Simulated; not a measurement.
Results of PBEsol (PAW) for rock-salt MgSe.

Run with plane-wave cutoff 500 eV, 8×8×1 k mesh (along the axes of the cell as run), gaussian smearing 0.02 eV, scalar-relativistic PAW data made under PBE.

Q: What does this level give for the surface energy of the (100) face and ionisation potential of the slab?

A: 
- surface energy of the (100) face: 0.40 J/m²
- ionisation potential of the slab: 5.29 eV

The slab of 12 atoms is relaxed and unreconstructed.

Static lattice: no zero-point or thermal effects.

The program is an electronic-structure code.
